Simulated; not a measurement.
Compare A (`OC1C=C1`) with its isomer B (`C#CCO`).

Isolated molecules relaxed with PBE0-D4/def2-TZVP; ΔE leaves out vibrations. CCSD(T)/CBS adds triple-zeta CCSD(T) − MP2 to the extrapolated MP2 energy (def2 sets, frozen cores). This one scheme is used for every species. DFT in def2-TZVPP. B3LYP here is the variant with VWN-RPA as its local correlation; programs differ in this. One conformer a species, not always the lowest.

A:

```xyz
8

O    -0.7990    0.4650    1.2611
C    -0.4777   -0.1057    0.0167
C     0.8153   -0.7907   -0.0945
C     0.7281    0.3433   -0.7164
H    -1.5212    1.0850    1.1309
H    -1.3583   -0.4764   -0.5117
H     1.4092   -1.6358    0.2130
H     1.2036    1.1152   -1.2991
```

B:

```xyz
8

C     1.597    0.071    0.974
C     0.683   -0.009    0.200
C    -0.452   -0.075   -0.713
O    -1.674   -0.354   -0.068
H     2.412    0.131    1.656
H    -0.503    0.863   -1.283
H    -0.295   -0.881   -1.435
H    -1.768    0.254    0.670
```

Q: Which is lower in electronic energy at CCSD(T)/CBS, and by how much? (An estimate is asked.)

A: Computed: B, by 58.2 kJ/mol.

Q: Give E(B) − E(A) in kJ/mol with B3LYP, PBE-D4, B3LYP-D4, MP2/def2-TZVPP, B2PLYP, r2SCAN-D4, ωB97M-V. (An estimate is asked.)

A: The calculation gave: B3LYP -59.3, PBE-D4 -37.8, B3LYP-D4 -58.1, MP2/def2-TZVPP -59.3, B2PLYP -62.7, r2SCAN-D4 -43.5, ωB97M-V -49.8. None reverses the order clearly.

Q: Does the order hold for the free energy at 298.15 K (harmonic terms from PBE0-D4)? (Best estimate.)

A: the program gave: Yes: G(B) − G(A) = -58.0 kJ/mol, for one conformer each.

Largest T1 diagnostic: 0.012.

At CCSD(T), def2-SVP lies +6.5 kJ/mol from the extrapolated value and def2-TZVPP −2.8 kJ/mol. From BLYP to BHLYP (50 % exact exchange), in def2-TZVPP and without D4, E(B) − E(A) moves by +3.5 kJ/mol.

Wall times of runs on species here (8 atoms): PBE0-D4/def2-TZVPP single point (2 runs), 1.2 to 2.2 s each; PBE-D4/def2-TZVPP single point (2 runs), 1.1 to 2.5 s each; r2SCAN-D4/def2-TZVPP single point (2 runs), 2.1 to 3.6 s each; B97M-V/def2-TZVPP single point (2 runs), 3.3 to 6 s each; PBE0-D4/def2-TZVP relaxation (2 runs), 11 to 23 s each; PBE0-D4/def2-TZVP vibrational analysis (2 runs), 42 s to 1.7 min each. They ran on 2 to 4 threads of Arm Neoverse V1 or Intel Xeon Platinum 8375C. The hosts were shared with other jobs. The program was a development build.
